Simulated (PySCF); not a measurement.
Compound: C₅H₆O.
Numbering: `[CH3:1][c:2]1[cH:3][cH:4][o:5][cH:6]1` (hydrogens: H7, H8, H9 on C1; H10 on C3; H11 on C4; H12 on C6)

All values: wB97X-D/def2-SVPD (PySCF, non-relativistic), on one gas-phase PBE0-D3(BJ)/def2-SVP geometry that isn't relaxed in the solvent. The solvent is an IEF-PCM continuum (Bondi radii, 1.10 Å for H, scaled by 1.2), and excitations are vertical TDDFT with non-equilibrium linear response and a frozen core. The model holds no explicit solvent molecules, cavitation or dispersion.

Gas-phase singlets (H = HOMO, L = LUMO):

```csv
state,E (eV),λ (nm),f,leading configurations
S1,6.263,198,0.150,H→L 96%
S2,6.691,185,0.000,H→L+1 84%
S3,6.902,180,0.007,"H-1→L 54%, H→L+4 43%"
S4,7.301,170,0.014,"H→L+2 72%, H-1→L+1 10%"
S5,7.636,162,0.034,"H→L+3 76%, H→L+2 9%"
```

Q: What are the lowest 5 singlets in chloroform (ε = 4.711)?

A: 
| state | E (eV) | λ (nm) | f | leading configurations | change by rank (eV) |
| --- | --- | --- | --- | --- | --- |
| S1 | 6.135 | 202 | 0.195 | H→L 97% | -0.128 |
| S2 | 6.665 | 186 | 0.000 | H→L+1 86% | -0.026 |
| S3 | 6.912 | 179 | 0.006 | H-1→L 55%, H→L+4 42% | +0.010 |
| S4 | 7.395 | 168 | 0.018 | H→L+2 73%, H-1→L+1 11% | +0.094 |
| S5 | 7.704 | 161 | 0.055 | H→L+3 70%, H-1→L+1 12%, H→L+2 10% | +0.068 |

Q: Give the list for acetone (ε = 20.49), n² = 1.85.

A: 
```
state  E (eV)  λ (nm)      f            leading configurations  change by rank (eV)
   S1   6.153     202  0.186                           H→L 97%               -0.110
   S2   6.662     186  0.000                         H→L+1 88%               -0.029
   S3   6.922     179  0.006              H-1→L 55%, H→L+3 42%               +0.020
   S4   7.435     167  0.016            H→L+2 75%, H-1→L+1 11%               +0.134
   S5   7.735     160  0.058  H→L+4 68%, H-1→L+1 15%, H→L+2 9%               +0.099
```

Q: The ground-state energy changes by -0.127 eV from gas to acetone. By how much does the total energy of gas-phase S1 change?

A: E(S1) = E(S0) + excitation energy, so it changes by -0.127 − 0.110 = -0.237 eV: it is lowered more than the ground state, which is what a red shift means. This is the vertical state, with the slow part of the continuum still set for S0.

Q: How do the frontier levels move from gas to acetone?

A: 
| orbital | gas (eV) | solvent (eV) | change (eV) | Löwdin shares, gas | Löwdin shares, solvent |
| --- | --- | --- | --- | --- | --- |
| LUMO+2 | 2.91 | 2.98 | +0.07 | C4 21 %, O5 18 %, H11 14 %, C1 14 % | O5 22 %, C1 20 %, C4 14 %, H11 9 % |
| LUMO+1 | 2.43 | 2.50 | +0.07 | C1 24 %, C6 12 %, C3 11 %, C4 8 % | C1 17 %, C6 15 %, C4 14 %, C3 13 % |
| LUMO | 2.12 | 2.08 | -0.04 | C4 22 %, O5 19 %, C6 18 %, C3 14 % | C4 22 %, O5 20 %, C6 18 %, C3 15 % |
| HOMO | -8.33 | -8.38 | -0.05 | C6 30 %, C4 24 %, C2 17 %, C3 11 % | C6 30 %, C4 24 %, C2 18 %, C3 11 % |
| HOMO-1 | -9.60 | -9.66 | -0.06 | C3 30 %, O5 23 %, C2 20 %, C4 10 % | C3 30 %, O5 22 %, C2 19 %, C4 10 % |
| HOMO-2 | -11.92 | -11.86 | +0.06 | C1 17 %, C2 15 %, C3 14 %, O5 14 % | C1 20 %, C2 15 %, C3 14 %, H7 12 % |
| HOMO-3 | -12.81 | -12.81 | 0.00 | O5 33 %, C2 21 %, C1 20 %, C3 9 % | O5 27 %, C1 24 %, C2 24 %, C3 6 % |

The HOMO–LUMO gap goes from 10.45 to 10.45 eV.

Hardware: one thread of an Arm Neoverse V1 (shared host). Cost: 17 s wall, 0.78 GiB resident at most. This is the whole response run at wB97X-D/def2-SVPD in acetone, SCF included.

wB97X-D is run here without its empirical dispersion term; that term would change no orbital, density or response property at a fixed geometry.
